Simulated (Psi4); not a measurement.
# PBE/def2-SVP (sweep point 8) run of [SiPH4]− (SMILES [SiH2-]P)

Aim: the vertical ionisation energy of [SiPH4]− at PBE/def2-SVP (sweep point 8), from 2 runs. The job is set up through a Python script.

The calculation is run with Psi4 1.11.

### Step 1. The system as given

[SiPH4]−: 6 atoms, total charge -1, spin state singlet. SMILES: `[SiH2-]P`. The coordinates come from a GFN2-xTB relaxation. This is one conformer, not always the lowest.

Bond lengths: Si1–P2 2.225 Å, Si1–H3 1.503 Å, Si1–H4 1.503 Å, P2–H5 1.375 Å, P2–H6 1.375 Å. Angles: Si1–P2–H5 94.0°, Si1–P2–H6 94.1°, P2–Si1–H3 96.4°, P2–Si1–H4 96.5°, H5–P2–H6 91.3°, H3–Si1–H4 96.7°.

### Step 2. A single-point energy at PBE/def2-SVP (sweep point 8)

Input file run.py:

```python
import psi4

psi4.set_memory(1600000000)
psi4.set_num_threads(1)
psi4.core.set_output_file('psi4.out', False)

molecule = psi4.geometry("""
-1 1
Si     0.67586055    -1.92723719    -0.25061548
P     -0.67128741     2.02461478     0.25057768
H     -0.73149409    -3.02467674     1.95938143
H     -1.21335535    -2.66094225    -2.24095062
H      0.76987442     2.95825286    -1.70041336
H      1.17040188     2.62998854     1.98202035
units au
symmetry c1
""")

psi4.set_options({
    'puream': True,
    'scf_type': 'pk',
    'dft_radial_points': 99,
    'dft_spherical_points': 590,
})

result = psi4.energy("pbe/def2-SVP")
print(f'pbe/def2-SVP energy: {result:.10f} Eh')
```

Launch:

```console
$ python run.py
```

psi4.out:

```text
[...]
  Running in c1 symmetry.
[...]
  Nuclear repulsion =   83.574544059838061
[...]
  Multiplicity = 1
[...]
  Nalpha       = 17
  Nbeta        = 17
[...]
    Number of basis functions: 56
[...]
   @RKS iter   1:  -632.53809436684719   -1.12577e-01   7.96548e-03 ADIIS/DIIS
[...]
   @RKS iter   8:  -632.71249979157687   -1.42994e-08   7.32983e-07 DIIS
[...]
    Orbital Energies [Eh]
    ---------------------
    Doubly Occupied:
       1A    -76.071269     2A    -65.135268     3A     -6.090486
       4A     -4.792190     5A     -4.313184     6A     -4.310789
       7A     -4.307099     8A     -3.208191     9A     -3.206965
      10A     -3.203257    11A     -0.387633    12A     -0.223275
      13A     -0.160389    14A     -0.076032    15A     -0.064553
      16A     -0.041662    17A      0.062334
[...]
  @RKS Final Energy:  -632.71249979157687
   => Energetics <=
    Nuclear Repulsion Energy =             83.5745440598380611
    One-Electron Energy =               -1049.2606362025430826
    Two-Electron Energy =                 378.4997139946219704
    DFT Exchange-Correlation Energy =     -45.5261216434939087
    Empirical Dispersion Energy =           0.0000000000000000
    VV10 Nonlocal Energy =                  0.0000000000000000
    Total Energy =                       -632.7124997915768745
[...]
 Multipole Moments:
 ------------------------------------------------------------------------------------
     Multipole            Electronic (a.u.)      Nuclear  (a.u.)        Total (a.u.)
 ------------------------------------------------------------------------------------
 L = 1.  Multiply by 2.5417464519 to convert [e a0] to [Debye]
 Dipole X            :         -0.6793735            0.3776105           -0.3017630
 Dipole Y            :          2.4675281           -1.2645816            1.2029465
 Dipole Z            :          0.2841447           -0.1428416            0.1413030
 Magnitude           :                                                    1.2482419
[...]
```

On the terminal:

```text
pbe/def2-SVP energy: -632.7124997916 Eh
```

It took 7.8 s on 1 thread of Intel Xeon Platinum 8375C at 2.90GHz (Ice Lake), shared host; peak memory 0.71 GiB.

### Step 3. Doublet neutral SiPH4, same level

Input file job.py:

```python
import psi4

psi4.set_memory('1600 MB')
psi4.set_num_threads(1)
psi4.set_output_file('h4psi.out', False)

molecule = psi4.geometry("""
0 2
Si     0.67586055    -1.92723719    -0.25061548
P     -0.67128741     2.02461478     0.25057768
H     -0.73149409    -3.02467674     1.95938143
H     -1.21335535    -2.66094225    -2.24095062
H      0.76987442     2.95825286    -1.70041336
H      1.17040188     2.62998854     1.98202035
units au
symmetry c1
""")

psi4.set_options({
    'basis': 'def2-SVP',
    'reference': 'uks',
    'puream': True,
    'scf_type': 'pk',
    'dft_radial_points': 99,
    'dft_spherical_points': 590,
    'maxiter': 150,
})

e = psi4.energy("PBE", molecule=molecule)
print('E =', round(e, 9))
for k, v in sorted(psi4.core.scalar_variables().items()):
    print(f'{k:45s} {v:18.10f}')
```

Launch:

```console
$ python job.py
```

h4psi.out:

```text
[...]
  Running in c1 symmetry.
[...]
  Nuclear repulsion =   83.574544059838061
[...]
  Multiplicity = 2
[...]
  Nalpha       = 17
  Nbeta        = 16
[...]
    Number of basis functions: 56
[...]
   @UKS iter   1:  -632.58296682630146   -1.57449e-01   5.69680e-03 ADIIS/DIIS
[...]
   @UKS iter   9:  -632.66517516509214   -5.25654e-09   3.35626e-07 DIIS
[...]
   @S^2 Observed:                7.524467499E-01
[...]
    Orbital Energies [Eh]
    ---------------------
    Alpha Occupied:
       1A    -76.290387     2A    -65.405009     3A     -6.310019
       4A     -5.062093     5A     -4.531298     6A     -4.530185
       7A     -4.528654     8A     -3.479205     9A     -3.475370
      10A     -3.474910    11A     -0.603144    12A     -0.461302
      13A     -0.364638    14A     -0.293382    15A     -0.291943
      16A     -0.270395    17A     -0.202155
    Alpha Virtual:
      18A     -0.011747    19A      0.001250    20A      0.008431
      21A      0.022503    22A      0.080407    23A      0.218099
      24A      0.254566    25A      0.264086    26A      0.297522
[...]
  @UKS Final Energy:  -632.66517516509214
   => Energetics <=
    Nuclear Repulsion Energy =             83.5745440598380611
    One-Electron Energy =               -1041.5243142993615493
    Two-Electron Energy =                 370.5579267991547567
    DFT Exchange-Correlation Energy =     -45.2733317247234268
    Empirical Dispersion Energy =           0.0000000000000000
    VV10 Nonlocal Energy =                  0.0000000000000000
    Total Energy =                       -632.6651751650921369
[...]
 Multipole Moments:
 ------------------------------------------------------------------------------------
     Multipole            Electronic (a.u.)      Nuclear  (a.u.)        Total (a.u.)
 ------------------------------------------------------------------------------------
 L = 1.  Multiply by 2.5417464519 to convert [e a0] to [Debye]
 Dipole X            :          0.0045178            0.3776105            0.3821283
 Dipole Y            :          1.4508587           -1.2645816            0.1862771
 Dipole Z            :          0.1165368           -0.1428416           -0.0263048
 Magnitude           :                                                    0.4259262
[...]
```

On the terminal:

```text
E = -632.665175165
CURRENT ENERGY                                   -632.6651751651
CURRENT REFERENCE ENERGY                         -632.6651751651
DD SOLVATION ENERGY                                 0.0000000000
DFT FUNCTIONAL TOTAL ENERGY                      -632.6651751651
DFT TOTAL ENERGY                                 -632.6651751651
DFT VV10 ENERGY                                     0.0000000000
DFT XC ENERGY                                     -45.2733317247
GRID ELECTRONS ALPHA                               17.0000000742
GRID ELECTRONS BETA                                16.0000000615
GRID ELECTRONS TOTAL                               33.0000001357
NUCLEAR REPULSION ENERGY                           83.5745440598
ONE-ELECTRON ENERGY                             -1041.5243142994
PCM POLARIZATION ENERGY                             0.0000000000
PE ENERGY                                           0.0000000000
SCF ITERATION ENERGY                             -632.6651751651
SCF ITERATIONS                                      9.0000000000
SCF TOTAL ENERGY                                 -632.6651751651
TWO-ELECTRON ENERGY                               370.5579267992
XC GRID RADIAL POINTS                              99.0000000000
XC GRID SPHERICAL POINTS                          590.0000000000
XC GRID TOTAL POINTS                           333348.0000000000
```

It took 11 s on 1 thread of Intel Xeon Platinum 8375C at 2.90GHz (Ice Lake), shared host; peak memory 0.71 GiB.

### Step 4. Results

Level: PBE/def2-SVP (sweep point 8).

| quantity | value |
| --- | --- |
| singlet [SiPH4]−: total energy | -632.71250 Eh |
| singlet [SiPH4]−: HOMO energy | 1.70 eV |
| singlet [SiPH4]−: LUMO energy | 5.48 eV |
| singlet [SiPH4]−: HOMO–LUMO gap (to an unbound level, set by the basis) | 3.79 eV |
| doublet neutral SiPH4: total energy | -632.66518 Eh |
| doublet neutral SiPH4: dipole moment | 1.08 D |
| doublet neutral SiPH4: HOMO energy (highest over α and β) | -5.50 eV |
| doublet neutral SiPH4: LUMO energy (lowest over α and β) | -4.14 eV |
| doublet neutral SiPH4: ⟨S²⟩ | 0.752 |
| vertical detachment energy (to the doublet neutral) | 1.288 eV |

**Reading.** Removing an electron at fixed nuclei costs 1.29 eV (124 kJ/mol). The negative HOMO energy of the first species, -1.70 eV, lies 2.98 eV below that difference. The HOMO (singlet [SiPH4]−) lies at positive energy, 1.70 eV, as semi-local functionals often give for anions; only total energies tell whether the electron is bound.
